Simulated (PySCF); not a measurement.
# doublet [COF2]− at 6 levels

We compute a comparison of 6 runs (UHF/STO-3G, UB2PLYP/aug-cc-pVDZ, UB3LYP/aug-cc-pVDZ, UBHLYP/aug-cc-pVDZ, UM06-2X/aug-cc-pVDZ, UPBE0/aug-cc-pVDZ) of doublet [COF2]−. Input form: a Python script.

The calculation is run with PySCF 2.14.0.

3 further runs of the same task are left out: 1 that didn't finish, 2 set aside as unsound or not needed. Runs told in other sessions of the task aren't counted.

**1. Starting point**

[COF2]−: 4 atoms, total charge -1, spin state doublet. SMILES of the parent species: `O=C(F)F`. The coordinates come from a GFN2-xTB relaxation. That shape belongs to the parent species and isn't relaxed for this state.

Bond lengths: O1–C2 1.159 Å, C2–F3 1.317 Å, C2–F4 1.317 Å. Angles: O1–C2–F3 126.8°, O1–C2–F4 126.7°, F3–C2–F4 106.5°.

**2. A single-point energy at UHF/STO-3G (run 1)**

The input, job.py:

```python
from pyscf import gto, scf

molecule = gto.Mole()
molecule.atom = '''
O     -2.350460    -0.297311     0.290848
C     -0.193716    -0.024888     0.024377
F      1.608251    -1.555925     0.798353
F      0.935925     1.878123    -1.113578
'''
molecule.basis = 'sto-3g'
molecule.verbose = 4
molecule.spin = 1
molecule.unit = 'bohr'
molecule.max_memory = 1860
molecule.charge = -1
molecule.build()

calc0 = scf.UHF(molecule)
calc0.conv_tol = 1e-10
calc0.kernel()
if not calc0.converged:
    calc0 = calc0.newton().run(calc0.mo_coeff, calc0.mo_occ)

etot = calc0.e_tot
print('Final energy', etot)
```

The run is started by

```sh
$ OMP_NUM_THREADS=1 python job.py
```

What it wrote:

```text
PySCF version 2.14.0

[... 88 lines left out ...]
converged SCF energy = -307.024127641234  <S^2> = 0.75397471  2S+1 = 2.0039708
Final energy -307.0241276412338
```

Wall time 1.2 s (1 thread of Intel Xeon Platinum 8259CL at 2.50GHz (Skylake/Cascade Lake), shared host); peak memory 0.1 GiB.

**3. The energy at UB2PLYP/aug-cc-pVDZ (run 2)**

The input, run.py:

```python
from pyscf import gto, dft, mp

system = gto.M(
    atom=[
    ('O', (-1.243810, -0.157330, 0.153910)),
    ('C', (-0.102510, -0.013170, 0.012900)),
    ('F', (0.851050, -0.823360, 0.422470)),
    ('F', (0.495270, 0.993860, -0.589280)),
],
    verbose=3,
    charge=-1,
    spin=1,
    max_memory=1860,
    basis='aug-cc-pvdz',
)

mf = dft.UKS(system, xc='0.53*HF + 0.47*B88, 0.73*LYP')
mf.grids.level = 5
mf.conv_tol = 1e-10
mf.kernel()
if not mf.converged:
    mf = mf.newton().run(mf.mo_coeff, mf.mo_occ)

pt = mp.MP2(mf, frozen=4).run()
etot = mf.e_tot + 0.27 * pt.e_corr
print('PT2 part  %.8f' % (0.27 * pt.e_corr))
print('Final energy', etot)
```

The run is started by

```sh
$ OMP_NUM_THREADS=1 python run.py
```

What it wrote:

```text
WARN: HOMO 0.0138881127198198 >= LUMO 0.0138881127198189

converged SCF energy = -312.54946927569  <S^2> = 0.7503046  2S+1 = 2.0003046
E(UMP2) = -313.445709119814  E_corr = -0.896239844123834
E(SCS-UMP2) = -313.403068683717  E_corr = -0.853599408026983
PT2 part  -0.24198476
Final energy -312.7914540336037
```

Wall time 28 s (1 thread of Intel Xeon Platinum 8259CL at 2.50GHz (Skylake/Cascade Lake), shared host); peak memory 0.47 GiB.

Runs 3 to 4 aren't shown in full; the table further down has their settings and results.

**4. A single-point energy at UM06-2X/aug-cc-pVDZ (run 5)**

The input, job.py:

```python
from pyscf import gto, dft

mol = gto.Mole()
mol.atom = '''
O     -1.243810    -0.157330     0.153910
C     -0.102510    -0.013170     0.012900
F      0.851050    -0.823360     0.422470
F      0.495270     0.993860    -0.589280
'''
mol.verbose = 3
mol.max_memory = 1860
mol.basis = 'aug-cc-pvdz'
mol.spin = 1
mol.charge = -1
mol.build()

calc0 = dft.UKS(mol)
calc0.xc = 'm06-2x'
calc0.conv_tol = 1e-10
calc0.grids.level = 5
calc0.kernel()
if not calc0.converged:
    calc0 = calc0.newton().run(calc0.mo_coeff, calc0.mo_occ)

e_final = calc0.e_tot
print(f'total energy: {e_final:.8f} hartree')
```

The run is started by

```sh
$ OMP_NUM_THREADS=1 python job.py
```

What it wrote:

```text
WARN: HOMO 0.00105526201620876 >= LUMO 0.00105526201621142

converged SCF energy = -312.909000409135  <S^2> = 0.750537  2S+1 = 2.0005369
total energy: -312.90900041 hartree
```

Run time: 54 s. Hardware: 1 thread of Intel Xeon Platinum 8259CL at 2.50GHz (Skylake/Cascade Lake), shared host; peak memory 0.51 GiB.

**5. The energy at UPBE0/aug-cc-pVDZ (run 6)**

The input, geometry.xyz:

```xyz
4
CF2O
O     -1.243810    -0.157330     0.153910
C     -0.102510    -0.013170     0.012900
F      0.851050    -0.823360     0.422470
F      0.495270     0.993860    -0.589280
```

The input, calc.py:

```python
from pyscf import gto, dft

mol = gto.M(
    atom='geometry.xyz',
    verbose=4,
    max_memory=1860,
    basis='aug-cc-pvdz',
    charge=-1,
    spin=1,
)

ks = dft.UKS(mol)
ks.xc = 'pbe0'
ks.conv_tol = 1e-10
ks.grids.level = 5
ks.kernel()
if not ks.converged:
    ks = ks.newton().run(ks.mo_coeff, ks.mo_occ)

etot = ks.e_tot
print('Final energy', etot)
```

The run is started by

```sh
$ OMP_NUM_THREADS=1 python calc.py
```

What it wrote:

```text
PySCF version 2.14.0

[... 121 lines left out ...]
converged SCF energy = -312.710911689389  <S^2> = 0.7502565  2S+1 = 2.0002565
Final energy -312.7109116893893
```

Wall time 30 s (1 thread of Intel Xeon Platinum 8259CL at 2.50GHz (Skylake/Cascade Lake), shared host); peak memory 0.46 GiB.

**6. All runs side by side**

```
run                level  frozen core orbitals  integration grid  energy (Eh)  HOMO energy (eV)  LUMO energy (eV)   ⟨S²⟩  wall time
  1           UHF/STO-3G                     –                 –  -307.024128              7.04             22.37  0.754      1.2 s
  2  UB2PLYP/aug-cc-pVDZ                     4                 5  -312.791454              2.20              4.57  0.750       28 s
  3   UB3LYP/aug-cc-pVDZ                     –                 5  -313.019374              2.51              3.69  0.750       32 s
  4   UBHLYP/aug-cc-pVDZ                     –                 5  -312.879797              2.19              4.34  0.750       27 s
  5  UM06-2X/aug-cc-pVDZ                     –                 5  -312.909000              2.03              3.83  0.751       54 s
  6    UPBE0/aug-cc-pVDZ                     –                 5  -312.710912              2.42              3.89  0.750       30 s
```

**7. What came out**

```
                                 quantity          value
                      run 6: total energy  -312.71091 Eh
run 6: HOMO energy (highest over α and β)        2.42 eV
 run 6: LUMO energy (lowest over α and β)        3.89 eV
                              run 6: ⟨S²⟩          0.750
```

In words: Totals of different functionals can't be ranked against each other. In all runs the HOMO lies above zero, from self-interaction, a short basis or an electron that isn't bound. In run 1 the basis is minimal, so the values are rough. All runs together took 2.9 min, the longest 54 s.
